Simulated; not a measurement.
Input (B3LYP-D3(BJ)/def2-TZVP):

Input:
```yaml
crystal:
  periodic: [false, false, false]
  atoms:
    - {symbol: F, position_ang: [-1.02012856, -0.25279695, 0.03047619]}
    - {symbol: C, position_ang: [-0.03126398, 0.59606588, 0.00107136]}
    - {symbol: F, position_ang: [1.04097121, -0.14458031, -0.03119043]}
basis:
  gaussian:
    orbitals: def2-TZVP
hamiltonian:
  xc: b3lyp
  dispersion: d3bj
phonons: {temperatures: {t_min: 298.15, t_max: 298.15, t_step: 100}}
```

Output:

```
Functional definition: B3LYP
integrals: 0.01 GiB planned
492 factors; their error is unknown
mean field: 0.20 GiB planned
mean field evaluation 1: about -6470.0088 eV, gradient 2.9e1 eV
mean field evaluation 2: about -6468.7809 eV, gradient 4.2e1 eV
mean field evaluation 4: about -6471.0350 eV, gradient 6.5e-1 eV
mean field evaluation 8: about -6471.0522 eV, gradient 2.8e-1 eV
mean field evaluation 16: about -6471.0523 eV, gradient 1.1e-5 eV
mean field -6471.05228770 eV, -237.8067853363 hartree, gradient 1.1e-5 eV, S^2 0.000000; 0 other end points of the search recorded, 0 dependent functions left out
the calculation of the forces begins
reference -6471.05243227 eV, -237.8067906490 hartree; 12, 12 occupied and 81, 81 virtual orbitals, 492 factors
these checks for a lower state are left out or cut short: stability, starts, cluster_reference, orbital_swaps, neighbouring_geometries, increment
integrals: 0.01 GiB planned
492 factors; their error is unknown
mean field: 0.19 GiB planned
mean field -6471.05219041 eV, -237.8067817607 hartree, gradient 3.0e-6 eV, S^2 0.000000; 0 other end points of the search recorded, 0 dependent functions left out
the calculation of the forces begins
reference -6471.05233494 eV, -237.8067870721 hartree; 12, 12 occupied and 81, 81 virtual orbitals, 492 factors
these checks for a lower state are left out or cut short: stability, starts, cluster_reference, orbital_swaps, neighbouring_geometries, increment
integrals: 0.01 GiB planned
492 factors; their error is unknown
mean field: 0.20 GiB planned
mean field evaluation 32: about -6471.0522 eV, gradient 3.0e-6 eV
mean field -6471.05220425 eV, -237.8067822696 hartree, gradient 3.0e-6 eV, S^2 0.000000; 0 other end points of the search recorded, 0 dependent functions left out
the calculation of the forces begins
reference -6471.05234886 eV, -237.8067875837 hartree; 12, 12 occupied and 81, 81 virtual orbitals, 492 factors
these checks for a lower state are left out or cut short: stability, starts, cluster_reference, orbital_swaps, neighbouring_geometries, increment
integrals: 0.01 GiB planned
492 factors; their error is unknown
mean field: 0.20 GiB planned
mean field -6471.05225743 eV, -237.8067842239 hartree, gradient 3.0e-6 eV, S^2 0.000000; 0 other end points of the search recorded, 0 dependent functions left out
the calculation of the forces begins
reference -6471.05240199 eV, -237.8067895364 hartree; 12, 12 occupied and 81, 81 virtual orbitals, 492 factors
these checks for a lower state are left out or cut short: stability, starts, cluster_reference, orbital_swaps, neighbouring_geometries, increment
integrals: 0.01 GiB planned
492 factors; their error is unknown
mean field: 0.20 GiB planned
mean field -6471.05226141 eV, -237.8067843700 hartree, gradient 3.0e-6 eV, S^2 0.000000; 0 other end points of the search recorded, 0 dependent functions left out
the calculation of the forces begins
reference -6471.05240598 eV, -237.8067896830 hartree; 12, 12 occupied and 81, 81 virtual orbitals, 492 factors
these checks for a lower state are left out or cut short: stability, starts, cluster_reference, orbital_swaps, neighbouring_geometries, increment
integrals: 0.01 GiB planned
492 factors; their error is unknown
mean field: 0.20 GiB planned
mean field -6471.05219991 eV, -237.8067821099 hartree, gradient 3.0e-6 eV, S^2 0.000000; 0 other end points of the search recorded, 0 dependent functions left out
the calculation of the forces begins
reference -6471.05234446 eV, -237.8067874223 hartree; 12, 12 occupied and 81, 81 virtual orbitals, 492 factors
these checks for a lower state are left out or cut short: stability, starts, cluster_reference, orbital_swaps, neighbouring_geometries, increment
integrals: 0.01 GiB planned
492 factors; their error is unknown
mean field: 0.19 GiB planned
mean field evaluation 64: about -6471.0522 eV, gradient 3.0e-6 eV
mean field -6471.05220613 eV, -237.8067823387 hartree, gradient 3.0e-6 eV, S^2 0.000000; 0 other end points of the search recorded, 0 dependent functions left out
the calculation of the forces begins
reference -6471.05235071 eV, -237.8067876518 hartree; 12, 12 occupied and 81, 81 virtual orbitals, 492 factors
Total energy: -6471.08425245 eV, -237.8079600189 hartree
Atom 0 at    -1.020129    -0.252797     0.030476 Å, force    -0.001723    -0.001018     0.000051 eV/Å
Atom 1 at    -0.031264     0.596066     0.001071 Å, force    -0.000097     0.001849     0.000003 eV/Å
Atom 2 at     1.040971    -0.144580    -0.031190 Å, force     0.001820    -0.000832    -0.000055 eV/Å
Dipole moment:     0.006869    -0.130964    -0.000235 e Å
Vibrations: 669.47 1110.02 1227.18 cm⁻¹, zero-point energy 0.186390 eV
```
